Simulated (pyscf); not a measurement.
# Hydrogen abstraction: `[CH3][Ga][F]` [doublet] + `[CH4]` → `[CH3][GaH][F]` + `[CH3]` [doublet]

Gas phase, doublet surface, charge 0. Bonds broken: C3–H11. Bonds formed: Ga2–H11. Single points on ωB97X-D3(BJ)/def2-SVP structures (PySCF, gas phase).

Transition state (Å):

```xyz
11

C      0.2418    -1.9798     1.1904
Ga    -0.8179    -0.6902     0.1757
C     -1.4527     1.2926     0.8531
F     -1.1650    -0.7233    -1.5629
H      1.1899    -2.1851     0.6717
H      0.4639    -1.5783     2.1902
H     -0.3109    -2.9233     1.3033
H     -1.7309     1.0780     1.8935
H     -0.9914     2.2951     0.8193
H     -2.3254     1.3219     0.1841
H     -0.1837     0.8874     0.4371
```

One imaginary mode, 1451i cm⁻¹; descent along it reached the two sides named, in the forms told below.

| bond | change | reactant side (Å) | saddle | product side |
|---|---|---|---|---|
| C3–H11 | breaks | 1.100 | 1.396 | 3.1 |
| Ga2–H11 | forms | 2.7 | 1.720 | 1.565 |

Electronic energies relative to the separated reactants (kcal/mol):

```csv
level,barrier,reaction energy,reverse barrier
ωB97X-D3(BJ)/def2-TZVP,48.0,+28.5,19.5
PBE/def2-TZVP,43.9,+32.7,11.2
r²SCAN/def2-TZVP,43.5,+27.9,15.6
B3LYP-D3(BJ)/def2-TZVP,49.3,+30.8,18.4
PBE0-D3(BJ)/def2-TZVP,44.8,+30.2,14.6
M06-2X/def2-TZVP,47.5,+32.3,15.2
ωB97M-D3(BJ)/def2-TZVP,49.7,+30.3,19.5
HF/def2-TZVP,66.5,+21.6,45.0
```

With ωB97M-D3(BJ)/def2-TZVP energies and thermal terms (ideal gas, 1 atm, RRHO with modes under 100 cm⁻¹ raised to 100, one conformer, R ln 2 for chiral ones without a mode under 150 cm⁻¹), in kcal/mol:

```csv
T (K),ΔH‡,ΔG‡,ΔH,ΔG
298,47.4,57.0,+25.9,+25.5
600,48.1,66.5,+26.8,+24.6
900,49.0,75.5,+27.5,+23.4
1200,50.0,84.2,+28.0,+21.9
```

On the product side the descent ends in a bound adduct, 8.7 kcal/mol under the separated species and 28.2 kcal/mol under the saddle at ωB97X-D3(BJ)/def2-TZVP. At the saddle there is also a short C–Ga contact that neither side keeps. This saddle turned up in a search for another step; its sides and bond changes are read from the two ends of the descent. One saddle was located; it need not be the lowest between these sides. The angle at the transferred H is 89°: a side-on saddle, likely not the lowest. Elements up to Kr have no core potential and no relativistic terms here.
